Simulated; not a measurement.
A nudged elastic band was laid between two geometries of AlH7OSi (10 atoms, charge 0, multiplicity 1).

All numbers below come from an electronic-structure code, RKS BHLYP-D4/6-31G*.

```yaml
movable_images: 9
climbing_image: yes
spring: 5.0 eV/Å²
optimiser: quadratic models (default)
start_path: through a guess of the saddle point
force_threshold: 0.03 eV/Å
iteration_limit: 60
end_points: relaxed
```

Image 0:

```xyz
10
Properties=species:S:1:pos:R:3
Al -0.139 -0.001 0.181
H -0.355 0.514 1.673
H 1.169 0.490 -0.578
H -1.435 -0.331 -0.694
O 0.254 -1.924 0.538
Si -0.735 -3.191 -0.035
H -0.087 -4.417 0.462
H -2.082 -3.058 0.527
H -0.726 -3.135 -1.497
H 0.863 -2.118 1.253
```

Image 10:

```xyz
10
Properties=species:S:1:pos:R:3
Al 0.133 -0.285 -0.511
H -0.219 0.154 2.348
H 1.645 0.125 -0.383
H -1.020 0.744 -0.802
O -0.269 -1.920 -0.366
Si -0.690 -3.482 -0.216
H 0.502 -4.355 -0.250
H -1.389 -3.703 1.068
H -1.591 -3.887 -1.315
H -0.373 -0.561 2.258
```

(1) What changes between the two ends?

(2) What energy profile does the band end with?

(3) What is the geometry of the highest image?

(4) What are the harmonic wavenumbers there?

## Answers

(1) Bonds broken: Al1–H2, O5–H10. Bonds formed: H2–H10. AlH7OSi becomes AlH5OSi + H2.

(2) The run converged. The highest image is number 5 of 0 to 10, 0.80 eV above the first end and 1.38 eV above the last; the last end lies 0.58 eV below the first. A vibrational analysis at the climbing image gives one clearly imaginary mode, 1576i cm⁻¹: a first-order saddle point. The orbitals stay closed-shell, which can raise the energy where a bond breaks towards radicals; this wasn't checked here.

```
image  path coordinate (Å)  energy (eV)  Al1–H2 (Å)  O5–H10 (Å)  H2–H10 (Å)
    0                 0.00         0.00        1.59        0.96        2.93
    1                 0.59         0.00        1.59        0.96        2.74
    2                 1.18         0.01        1.60        0.96        2.57
    3                 1.77         0.06        1.60        0.96        2.29
    4                 2.37         0.21        1.62        0.97        1.80
    5                 2.96         0.80        1.76        1.20        1.08
    6                 3.52        -0.17        2.06        1.80        0.76
    7                 4.08        -0.52        2.41        2.33        0.74
    8                 4.63        -0.57        2.77        2.86        0.74
    9                 5.19        -0.58        2.89        2.93        0.74
   10                 5.75        -0.58        2.91        2.96        0.74
```

(3) 
```xyz
10
Properties=species:S:1:pos:R:3
Al 0.047 -0.050 -0.055
H 0.029 -0.225 1.695
H 1.452 0.438 -0.565
H -1.329 0.513 -0.577
O -0.022 -1.881 0.312
Si -0.708 -3.362 -0.004
H 0.247 -4.428 0.340
H -1.932 -3.522 0.802
H -1.039 -3.421 -1.438
H -0.018 -1.233 1.321
```

(4) 1576i, 47, 58, 154, 475, 497, 590, 736, 753, 774, 794, 910, 994, 1008, 1053, 1114, 1287, 1688, 1972, 2011, 2022, 2346, 2351, 2356 cm⁻¹.

Run time: 7.9 min on 1 thread of Intel(R) Xeon(R) 6975P-C (Granite Rapids) (shared host), peak memory 0.15 GiB.
